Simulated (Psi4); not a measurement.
# C2H4Cl (SMILES C[CH]Cl): UB3LYP/6-31G(d) (Cartesian functions)

What is the vertical electron affinity of C2H4Cl at UB3LYP/6-31G* (Cartesian functions)? Input form: a Python script.

The results are computed with Psi4 1.11.

## (1) The system as given

The species is C2H4Cl (7 atoms), typed as a doublet with charge 0. As SMILES, `C[CH]Cl`. The shape is that of a GFN2-xTB optimisation.

Bond lengths: C1–C2 1.475 Å, C2–Cl3 1.697 Å, C1–H4 1.088 Å, C1–H5 1.098 Å, C1–H6 1.089 Å, C2–H7 1.075 Å. Angles: C1–C2–Cl3 119.4°, C1–C2–H7 122.2°, Cl3–C2–H7 115.5°, C2–C1–H4 109.7°, C2–C1–H5 112.1°, C2–C1–H6 110.8°, H4–C1–H5 107.7°, H4–C1–H6 109.4°, H5–C1–H6 107.2°.

## (2) Energy and forces at UB3LYP/6-31G(d) (Cartesian functions)

The input, job.py:

```python
import psi4

psi4.set_memory(1600000000)
psi4.set_num_threads(1)
psi4.core.set_output_file('run.log', False)

m = psi4.geometry("""
0 2
C     -1.00879250     0.74638513    -0.21981294
C      0.95002201    -1.20054301     0.16298888
Cl     3.33831458    -0.64887526     2.23072720
H     -2.66302095    -0.10028777    -1.09980171
H     -0.35375673     2.27823492    -1.45518360
H     -1.55108720     1.60061692     1.57247890
H      1.28832079    -2.67551204    -1.19139673
units bohr
symmetry c1
""")

psi4.set_options({
    'reference': 'uks',
    'puream': False,
    'e_convergence': 1e-09,
    'd_convergence': 1e-08,
    'scf_type': 'pk',
    'dft_radial_points': 99,
    'dft_spherical_points': 590,
    'maxiter': 200,
})

E, wfn = psi4.gradient('b3lyp/6-31G*', return_wfn=True)
psi4.oeprop(wfn, 'LOWDIN_CHARGES', 'DIPOLE', 'QUADRUPOLE')
print('gradient / Eh bohr^-1')
print(E.np.round(6))
print(f'energy = {wfn.energy():.10f} Eh')
```

On the command line:

```console
python job.py
```

run.log, shortened:

```text
[...]
  Running in c1 symmetry.
[...]
  Nuclear repulsion =   95.703095347469485
[...]
  Multiplicity = 2
[...]
  Nalpha       = 17
  Nbeta        = 16
[...]
   @UKS iter   2:  -538.47565085837289    8.62459e-02   1.24940e-02 ADIIS/DIIS
[...]
   @UKS iter  11:  -538.76012032638971   -1.09935e-10   4.99589e-08 DIIS
[...]
   @S^2 Observed:                7.538204032E-01
[...]
  -Total Gradient:
     Atom            X                  Y                   Z
    ------   -----------------  -----------------  -----------------
       1       -0.000651792190    -0.001695867447     0.000187115132
       2        0.010074558322     0.002783536469     0.006185002388
       3       -0.014574144209    -0.002028508310    -0.011104321588
       4        0.005000726329     0.001058316312     0.002024557944
       5       -0.000532080597    -0.003395509817     0.002381550461
       6        0.003024916180    -0.002141052106    -0.003274678056
       7       -0.002343986139     0.005415694730     0.003602696981
[...]
 Multipole Moments:
 ------------------------------------------------------------------------------------
     Multipole            Electronic (a.u.)      Nuclear  (a.u.)        Total (a.u.)
 ------------------------------------------------------------------------------------
 L = 1.  Multiply by 2.5417464519 to convert [e a0] to [Debye]
 Dipole X            :          5.5112539           -5.9279312           -0.4166774
 Dipole Y            :         -1.4494803            1.5050471            0.0555668
 Dipole Z            :          3.5292746           -3.9478586           -0.4185840
 Magnitude           :                                                    0.5932287
 L = 2.  Multiply by 1.3450342976 to convert [e a0^2] to [Debye ang]
 Quadrupole XX       :       -146.4648734          127.8179370          -18.6469365
 Quadrupole XY       :         34.2814195          -34.5575114           -0.2760919
[...]
```

The script printed:

```text
gradient / Eh bohr^-1
[[-0.000652 -0.001696  0.000187]
 [ 0.010075  0.002784  0.006185]
 [-0.014574 -0.002029 -0.011104]
 [ 0.005001  0.001058  0.002025]
 [-0.000532 -0.003396  0.002382]
 [ 0.003025 -0.002141 -0.003275]
 [-0.002344  0.005416  0.003603]]
energy = -538.7601203264 Eh
```

Wall time 20 s (1 thread of Intel Xeon at 2.60GHz (Ice Lake), shared host); peak memory 0.82 GiB.

## (3) The singlet anion

The input, calc.py:

```python
import psi4

psi4.set_memory('1600 MB')
psi4.set_num_threads(1)
psi4.set_output_file('output.dat', False)

mol = psi4.geometry("""
-1 1
C     -1.00879250     0.74638513    -0.21981294
C      0.95002201    -1.20054301     0.16298888
Cl     3.33831458    -0.64887526     2.23072720
H     -2.66302095    -0.10028777    -1.09980171
H     -0.35375673     2.27823492    -1.45518360
H     -1.55108720     1.60061692     1.57247890
H      1.28832079    -2.67551204    -1.19139673
units au
symmetry c1
""")

options = {'reference': 'rks', 'puream': False, 'e_convergence': 1e-09, 'd_convergence': 1e-08, 'scf_type': 'pk', 'dft_radial_points': 99, 'dft_spherical_points': 590}
psi4.set_options(options)

energy_value, wavefunction = psi4.gradient("b3lyp/6-31G*", return_wfn=True)
psi4.oeprop(wavefunction, "MULLIKEN_CHARGES", "QUADRUPOLE", "MAYER_INDICES")
print('gradient / Eh bohr^-1')
print(energy_value.np.round(6))
print(f'energy = {wavefunction.energy():.10f} Eh')
```

On the command line:

```console
python calc.py
```

output.dat, shortened:

```text
[...]
  Running in c1 symmetry.
[...]
  Nuclear repulsion =   95.703095347469485
[...]
  Multiplicity = 1
[...]
  Nalpha       = 17
  Nbeta        = 17
[...]
   @RKS iter   1:  -538.33041804617869    1.03519e-01   1.46743e-02 DIIS/ADIIS
[...]
   @RKS iter  11:  -538.71688654620402   -8.64020e-12   1.11552e-08 DIIS
[...]
  @RKS Final Energy:  -538.71688654620425
[...]
  Mulliken Charges: (a.u.)
   Center  Symbol    Alpha    Beta     Spin     Total
       1     C     3.18395  3.18395  0.00000 -0.36791
       2     C     3.24620  3.24620  0.00000 -0.49241
       3    CL     8.64211  8.64211  0.00000 -0.28422
       4     H     0.47114  0.47114  0.00000  0.05771
       5     H     0.49360  0.49360  0.00000  0.01279
       6     H     0.46771  0.46771  0.00000  0.06457
       7     H     0.49527  0.49527  0.00000  0.00946
   Total alpha = 17.00000, Total beta = 17.00000, Total charge = -1.00000
  Mayer Bond Indices:
[...]
```

Standard output:

```text
gradient / Eh bohr^-1
[[-0.029312  0.014799  0.000674]
 [ 0.050774  0.030736  0.013385]
 [-0.041852 -0.013364 -0.029501]
 [ 0.010366  0.001174  0.004673]
 [ 0.007518 -0.026879  0.011403]
 [ 0.008575 -0.007982 -0.008271]
 [-0.006072  0.001513  0.007637]]
energy = -538.7168865462 Eh
```

It took 12 s on 1 thread of Intel Xeon at 2.60GHz (Ice Lake), shared host; peak memory 0.82 GiB.

## (4) Summary of results

At UB3LYP/6-31G* (Cartesian functions):

```
                                          quantity          value
                      doublet C2H4Cl: total energy  -538.76012 Eh
                     doublet C2H4Cl: dipole moment         1.51 D
doublet C2H4Cl: HOMO energy (highest over α and β)       -5.30 eV
 doublet C2H4Cl: LUMO energy (lowest over α and β)       -1.38 eV
                              doublet C2H4Cl: ⟨S²⟩          0.754
          doublet C2H4Cl: largest force on an atom     0.948 eV/Å
                       singlet anion: total energy  -538.71689 Eh
                        singlet anion: HOMO energy        3.79 eV
                        singlet anion: LUMO energy        8.44 eV
                      singlet anion: HOMO–LUMO gap        4.65 eV
           singlet anion: largest force on an atom     3.129 eV/Å
 vertical electron affinity (to the singlet anion)      -1.176 eV
```

**Reading.** The anion lies 1.18 eV (27 kcal/mol) above the neutral: the electron isn't bound at this level, and such a value depends on the basis. Without diffuse functions anions come out too high. The largest force (doublet C2H4Cl) is 0.95 eV/Å: the shape isn't a stationary point for this species at this level. The HOMO of this anion lies above zero, so its frontier levels hang on the basis. The HOMO (singlet anion) lies at positive energy, 3.79 eV: either the electron is unbound or self-interaction and a compact basis push the level up; values depend on the basis.
